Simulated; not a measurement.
Data:

LuBrO:
```cif
data_Br2Lu2O2
_chemical_formula_sum 'Lu2 Br2 O2'
_space_group_name_H-M_alt 'P4/nmm :1'
_space_group_IT_number 129
_space_group_name_Hall 'P 4ab 2ab -1ab'
_cell_length_a 3.74817
_cell_length_b 3.74817
_cell_length_c 8.43610
_cell_angle_alpha 90.000
_cell_angle_beta 90.000
_cell_angle_gamma 90.000
loop_
_space_group_symop_operation_xyz
  'x, y, z'
  '-y+1/2, x+1/2, z'
  '-x, -y, z'
  'y+1/2, -x+1/2, z'
  'x+1/2, -y+1/2, -z'
  '-y, -x, -z'
  '-x+1/2, y+1/2, -z'
  'y, x, -z'
  '-x+1/2, -y+1/2, -z'
  'y, -x, -z'
  'x+1/2, y+1/2, -z'
  '-y, x, -z'
  '-x, y, z'
  'y+1/2, x+1/2, z'
  'x, -y, z'
  '-y+1/2, -x+1/2, z'
loop_
_atom_site_label
_atom_site_type_symbol
_atom_site_symmetry_multiplicity
_atom_site_Wyckoff_symbol
_atom_site_fract_x
_atom_site_fract_y
_atom_site_fract_z
_atom_site_occupancy
Lu1 Lu 2 c 0.00000 0.50000 0.36891 1
Br1 Br 2 c 0.50000 0.00000 0.17430 1
O1 O 2 b 0.50000 0.50000 0.50000 1
```

This is the r²SCAN+D4-relaxed structure.

Task: All from DFT-r²SCAN+D4 with PAW potentials, unless another level is named. Give the electron effective mass with spin–orbit coupling.

Result: 0.40, 0.40, 3.3 mₑ (principal values).

Task: And the band gap?

Result: 4.84 eV (direct).

Task: Next, the weight of the valence-edge state by species (Voronoi cells)?

Result: Br 74 %, O 21 %, Lu 5 %.

Task: Next, the valence-band maximum?

Result: at Γ.

Task: Next, the weight of the conduction-edge state by species (Voronoi cells)?

Result: Lu 53 %, Br 37 %, O 10 %.

A phase with this formula and space group has been measured at room temperature (as given in COD 2214421: Acta Crystallographica Section E 63, i156 (2007)). The r²SCAN+D4 relaxation kept the symmetry of its start; its stability against distortions is not shown here. Scalar-relativistic: spin–orbit coupling is off unless named, which matters more the heavier the elements.

Potentials: the later of the program's two PAW sets.
